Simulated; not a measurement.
Input:

Input:
```yaml
crystal:
  periodic: [false, false, false]
  atoms:
    - {symbol: N, position_ang: [-0.01174625, 0.81294535, 0.09531191]}
    - {symbol: N, position_ang: [-0.00018216, -0.67601727, -0.08700131]}
    - {symbol: H, position_ang: [-0.81512924, 1.06903052, -0.49699109]}
    - {symbol: H, position_ang: [-0.03991350, -1.09453720, 0.84805997]}
    - {symbol: H, position_ang: [0.93854167, -0.93298988, -0.40924308]}
basis:
  gaussian:
    orbitals: def2-TZVPD
hamiltonian:
  xc: {name: CAM-B3LYP}
total_charge: -1
output: {forces: true}
```

### Question
What final total energy does it print?

### Answer
-111.21277 Eh (CAM-B3LYP/def2-TZVPD). The basis has 101 functions.

It need not be the lowest isomer of its formula. Whether it binds its extra electron was not tested at this geometry.
